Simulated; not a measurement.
Program: an electronic-structure code.

Input:

```yaml
crystal:
  periodic: [false, false, false]
  atoms:
    - { symbol: B, position_ang: [-1.127269, 0.448773, -0.429243] }
    - { symbol: C, position_ang: [-0.349458, -0.649546, -0.014583] }
    - { symbol: C, position_ang: [0.201513, 0.708444, -0.04176] }
    - { symbol: H, position_ang: [0.081555, -1.624308, 0.270262] }
    - { symbol: H, position_ang: [1.193659, 1.116636, 0.215334] }
total_charge: 1
basis:
  gaussian: { orbitals: def2-SVP }
hamiltonian:
  xc: pbe
  dispersion: d4
md:
  timestep: 1.0
  n_steps: 25
  ensemble: nvt_langevin
  temperature: 300.0
  initial_velocities: maxwell_boltzmann
  seed: 168229
  friction: 0.001
  temperature_schedule: [{ n_steps: 500, end_temperature: 100.0 }]
scf:
  lower_state_search: "off"
```

Run as:

```bash
$ dft run input.yaml --threads 1 --pin off --max-ram 2048MiB --backend cpu --events-out ev --progress --plain --runs-dir out
```

Does this input run?

The program refused the input.

```
Error: invalid value for `md.temperature_schedule`: takes 500 steps (the sum of its n_steps), more than the run's md.n_steps: 25 — raise that, or shorten the schedule
```

Cost: the PBE-D4/def2-SVP dynamics run behind this (5 atoms in its input) lasted 0.02 s of wall time on one thread of Arm Neoverse V2. The host was shared, so the time is rough. The program was a development build.
